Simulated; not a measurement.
BaAg2GeS4 (I-42m, No. 121)

These are r²SCAN0 (PAW) values and carry that method's errors.

Run with plane-wave cutoff 520 eV, 6×6×6 k mesh, Fermi–Dirac smearing 0.01 eV, no spin polarisation, scalar-relativistic PAW data made under PBE.

Cell (measured lattice):

```xyz
8
Lattice="-3.4140 3.4140 4.0085 3.4140 -3.4140 4.0085 3.4140 3.4140 -4.0085" Properties=species:S:1:pos:R:3 pbc="T T T"
Ge     0.0000     0.0000     4.0085
Ag     0.0000     3.4140     2.0042
Ag     3.4140     0.0000     2.0042
S      1.2857     1.2857     2.7578
S      1.2857    -1.2857     5.2592
S      2.1283     2.1283    -1.2507
S     -1.2857     1.2857     5.2592
Ba     0.0000     0.0000     0.0000
```

```
Property                                                           Value
-------------------------------------------  ---------------------------
band gap                                     2.62 eV (on the SCF k mesh)
smallest direct gap on the k points sampled                      3.01 eV
direct gap at Γ                                                  3.82 eV
```

Note: cell and atoms aren't relaxed at this level (largest force component 0.09 eV/Å, pressure 0.5 GPa).

Spin–orbit coupling is not included.

Static lattice: no zero-point or thermal effects.
